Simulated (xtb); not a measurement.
**C5H12S (neopentyl mercaptan) at GFN2-xTB**

Aim: a structure relaxation of C5H12S (neopentyl mercaptan). 

The results are computed with xtb 6.7.1.

2 further runs of the same task are left out: 2 set aside as unsound or not needed.

## (1) Starting point

C5H12S has 18 atoms, charge 0, and is taken as a singlet. As SMILES, `CC(C)(C)CS`. All atoms were displaced at random from a relaxed shape. The run starts from this shape.

Some bond lengths: C1–C2 1.481 Å, C2–C3 1.488 Å, C2–C4 1.723 Å, C2–C5 1.434 Å, C5–S6 1.850 Å, C1–H7 1.035 Å, C1–H8 1.173 Å, C1–H9 1.158 Å, C3–H10 1.155 Å, C3–H11 1.165 Å, C3–H12 1.114 Å, C4–H13 1.076 Å, C4–H14 0.952 Å, C4–H15 1.017 Å, C5–H16 1.119 Å, C5–H17 1.127 Å. Some angles: C1–C2–C3 112.0°, C1–C2–C4 102.2°, C1–C2–C5 119.6°, C3–C2–C4 106.4°, C3–C2–C5 107.4°, C4–C2–C5 108.5°, C2–C5–S6 118.2°, C2–C1–H7 116.5°, C2–C1–H8 109.7°, C2–C1–H9 100.7°.

## (2) A structure relaxation at GFN2-xTB

Contents of xtb.inp:

```
$opt
   hessian=lindh-d2
$end
```

Contents of struc.tmol:

```
$coord
     -1.137369462629     -2.509046067449     -0.662840335474  c
      0.257002752949     -0.181432605225      0.025927042430  c
      2.850103838422     -0.744835552021      0.954765227206  c
      0.614368860377      1.284843689394     -2.859552469045  c
     -0.855630194708      1.582040917014      1.755612261561  c
     -4.053727098980      2.799704842678      1.044470526342  s
     -0.209702908050     -3.764939152614     -1.840139711116  h
     -3.063453917892     -1.969151313644     -1.618607117526  h
     -1.704362889061     -3.242448776417      1.319520163781  h
      4.078539202996      0.985870119217      1.467542411123  h
      4.009998836456     -2.131800041190     -0.300938885347  h
      2.495175477695     -1.975066156414      2.625793347429  h
      1.849153704730      2.743882332957     -2.164397816840  h
      1.464670027414      0.043274728254     -3.845006848515  h
     -1.120343030246      1.834942964273     -3.476850404915  h
     -1.073591205922      0.793590486037      3.705582855040  h
      0.138290157800      3.380001941028      2.313440516289  h
     -5.228569830660      0.474340154542      1.418371737360  h
$end
```

On the command line:

```
$ xtb struc.tmol --gfn 2 --opt tight --input xtb.inp > run.log
```

Standard output:

```text
* xtb version 6.7.1
[...]
          :  # basis functions                  42          :
[...]
          :  # electrons                        38          :
[...]
          :  Hamiltonian                  GFN2-xTB          :
[...]
          :  net charge                          0          :
          :  unpaired electrons                  0          :
[...]
   *** convergence criteria satisfied after 11 iterations ***
[...]
   *** GEOMETRY OPTIMIZATION CONVERGED AFTER 11 ITERATIONS ***
[...]
   *** convergence criteria satisfied after 3 iterations ***
[...]
         ::                     SUMMARY                     ::
         :::::::::::::::::::::::::::::::::::::::::::::::::::::
         :: total energy             -20.077391625172 Eh    ::
         :: gradient norm              0.000258430319 Eh/a0 ::
         :: HOMO-LUMO gap              4.594779637835 eV    ::
         ::.................................................::
         :: SCC energy               -20.335750362143 Eh    ::
         :: -> isotropic ES            0.007390827249 Eh    ::
         :: -> anisotropic ES          0.004335410076 Eh    ::
         :: -> anisotropic XC          0.012828976993 Eh    ::
         :: -> dispersion             -0.012559642918 Eh    ::
         :: repulsion energy           0.258358736971 Eh    ::
         :: add. restraining           0.000000000000 Eh    ::
         :: total charge              -0.000000000000 e     ::
         :::::::::::::::::::::::::::::::::::::::::::::::::::::
[...]
        19        2.0000           -0.3658893              -9.9564 (HOMO)
        20                         -0.1970342              -5.3616 (LUMO)
[...]
     #   Z          covCN         q      C6AA      α(0)
     1   6 c        3.760    -0.107    22.596     6.777
     2   6 c        3.913     0.029    20.025     6.360
     3   6 c        3.763    -0.110    22.649     6.784
     4   6 c        3.760    -0.109    22.623     6.781
     5   6 c        3.804     0.000    20.577     6.458
     6  16 s        1.907    -0.297   153.906    20.880
     7   1 h        0.925     0.039     2.463     2.454
     8   1 h        0.925     0.042     2.416     2.431
     9   1 h        0.925     0.031     2.570     2.507
    10   1 h        0.925     0.036     2.509     2.477
    11   1 h        0.925     0.043     2.403     2.424
    12   1 h        0.925     0.035     2.523     2.484
    13   1 h        0.925     0.036     2.509     2.477
    14   1 h        0.925     0.037     2.488     2.467
[...]
     #   Z sym  total        # sym  WBO       # sym  WBO       # sym  WBO
 ---------------------------------------------------------------------------
     1   6 c    3.996 --     2 c    0.999     9 h    0.986     7 h    0.985
                             8 h    0.982
     2   6 c    3.991 --     4 c    1.000     1 c    0.999     3 c    0.990
                             5 c    0.986
     3   6 c    3.996 --     2 c    0.990    12 h    0.986    10 h    0.986
                            11 h    0.984
     4   6 c    3.995 --     2 c    1.000    13 h    0.986    14 h    0.986
                            15 h    0.983
     5   6 c    3.973 --     6 s    0.993     2 c    0.986    16 h    0.976
                            17 h    0.973
     6  16 s    2.022 --     5 c    0.993    18 h    0.962
     7   1 h    0.998 --     1 c    0.985
     8   1 h    0.998 --     1 c    0.982
[...]
molecular dipole:
                 x           y           z       tot (Debye)
 q only:        0.373      -0.587       0.039
   full:        0.593      -0.778       0.190       2.534
molecular quadrupole (traceless):
[...]
          | TOTAL ENERGY              -20.077391625172 Eh   |
          | GRADIENT NORM               0.000258430319 Eh/α |
          | HOMO-LUMO GAP               4.594779637835 eV   |
           -------------------------------------------------
[...]
```

Standard error:

```text
normal termination of xtb
```

Wall time 0.074 s (1 thread of AMD EPYC 9R45 (Zen 5), shared host).

The path in brief:

```csv
step,energy from the first frame kept (eV)
0,0.0000
1,-1.6180
2,-1.9619
3,-1.9860
4,-1.9896
5,-1.9906
6,-1.9909
7,-1.9911
8,-1.9912
9,-1.9912
10,-1.9912
```

After the run. Some bond lengths: C1–C2 1.530 Å, C2–C3 1.532 Å, C2–C4 1.529 Å, C2–C5 1.533 Å, C5–S6 1.827 Å, C1–H7 1.087 Å, C1–H8 1.088 Å, C1–H9 1.089 Å, C3–H10 1.088 Å, C3–H11 1.087 Å, C3–H12 1.088 Å, C4–H13 1.088 Å, C4–H14 1.087 Å, C4–H15 1.088 Å, C5–H16 1.090 Å, C5–H17 1.090 Å. Some angles: C1–C2–C3 109.3°, C1–C2–C4 109.8°, C1–C2–C5 110.7°, C3–C2–C4 109.7°, C3–C2–C5 107.3°, C4–C2–C5 109.9°, C2–C5–S6 115.2°, C2–C1–H7 110.1°, C2–C1–H8 110.8°, C2–C1–H9 110.8°.

## (3) What came out

At GFN2-xTB:

| quantity | value |
| --- | --- |
| total energy at the end | -20.07739 Eh |
| dipole moment | 2.53 D |
| HOMO energy | -9.96 eV |
| LUMO energy | -5.36 eV |
| HOMO–LUMO gap | 4.59 eV |
| dispersion energy | -32.98 kJ/mol |
| mean polarisability (D4 model) | 82.8 bohr³ |

At the final geometry: Some bond lengths: C1–C2 1.530 Å, C2–C3 1.532 Å, C2–C4 1.529 Å, C2–C5 1.533 Å, C5–S6 1.827 Å, C1–H7 1.087 Å, C1–H8 1.088 Å, C1–H9 1.089 Å, C3–H10 1.088 Å, C3–H11 1.087 Å, C3–H12 1.088 Å, C4–H13 1.088 Å, C4–H14 1.087 Å, C4–H15 1.088 Å, C5–H16 1.090 Å, C5–H17 1.090 Å. Some angles: C1–C2–C3 109.3°, C1–C2–C4 109.8°, C1–C2–C5 110.7°, C3–C2–C4 109.7°, C3–C2–C5 107.3°, C4–C2–C5 109.9°, C2–C5–S6 115.2°, C2–C1–H7 110.1°, C2–C1–H8 110.8°, C2–C1–H9 110.8°. The optimisation took 11 steps and changed the energy by -1.991 eV. Mulliken charges run from -0.30 on S6 to +0.16 on H18.
